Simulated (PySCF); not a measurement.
Rock-salt CaO, treated with Hartree–Fock (GTH pseudopotentials, Gaussian basis; PySCF).

The same calculation (at the measured cell, 13.919 Å³/atom) with different numerical settings; throughout: k mesh 2×2×2:

```
run  basis  gap on the mesh (eV)  total energy (eV/atom)
---  -----  --------------------  ----------------------
1       DZ                15.026               -710.9136
2       TZ                15.209               -711.1815
3       QZ                14.950               -711.2551
```

In the column total energy (eV/atom) the first row differs from the last by +0.3415 and the next to last by +0.0736.

The last row is no converged limit: other settings stay fixed.
